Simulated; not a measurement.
One change: `OC(O)(F)Cl` becomes `OC(O)(F)CF`.

PBE0-D4/def2-TZVP geometries, multiplicity 1. Each molecule was computed in one conformer, which needn't be the lowest.

| property | `OC(O)(F)Cl` |
| --- | --- |
| size of the dipole moment (ωB97M-V/def2-TZVPP) / D | 2.50 |
| HOMO energy (B3LYP/def2-TZVPP) / eV | -8.77 |
| size of the dipole moment (B3LYP/def2-TZVPP) / D | 2.50 |
| zero-point energy (PBE0-D4/def2-TZVP) / kJ/mol | 103.8 |
| HOMO energy (PBE/def2-TZVPP) / eV | -7.41 |
| HOMO–LUMO gap (PBE/def2-TZVPP) / eV | 6.68 |

**Question.** What does the change do to each property? (An estimate is asked.)

**Answer.** The program gave:
```json
{"property": "size of the dipole moment (ωB97M-V/def2-TZVPP) / D", "`OC(O)(F)CF`": "1.01", "shift": "-1.49"}
{"property": "HOMO energy (B3LYP/def2-TZVPP) / eV", "`OC(O)(F)CF`": "-9.11", "shift": "-0.34"}
{"property": "size of the dipole moment (B3LYP/def2-TZVPP) / D", "`OC(O)(F)CF`": "1.02", "shift": "-1.48"}
{"property": "zero-point energy (PBE0-D4/def2-TZVP) / kJ/mol", "`OC(O)(F)CF`": "183.9", "shift": "80.1"}
{"property": "HOMO energy (PBE/def2-TZVPP) / eV", "`OC(O)(F)CF`": "-7.54", "shift": "-0.13"}
{"property": "HOMO–LUMO gap (PBE/def2-TZVPP) / eV", "`OC(O)(F)CF`": "7.76", "shift": "1.08"}
```

With PBE0 the HOMO falls by 0.31 eV and the LUMO rises by 0.74 eV, so the gap widens by about 1.05 eV. PBE moves the HOMO by -0.13 eV and ωB97M-V by -0.41 eV. The zero-point energy changes by 80.1 kJ/mol with +9 modes. Dipoles are sizes alone; their direction can turn.

B3LYP here is the variant with VWN-RPA as its local correlation; programs differ in this.

Positive LUMOs are unbound, so they and the gaps depend on the basis.

Wall times of runs on species here (7 to 10 atoms): PBE0-D4/def2-TZVPP single point (2 runs), 0.95 to 3.4 s each; wB97M-V/def2-TZVPP single point (2 runs), 3 to 12 s each; B97M-V/def2-TZVPP single point (2 runs), 8.5 to 9 s each; PBE0-D4/def2-TZVP relaxation (2 runs), 11 to 31 s each; PBE0-D4/def2-TZVP vibrational analysis (2 runs), 1.9 to 2.2 min each. They ran on 2 to 4 threads of AMD EPYC 9R45 or Arm Neoverse V1 (where recorded). Some hosts were shared, and the program was a development build.
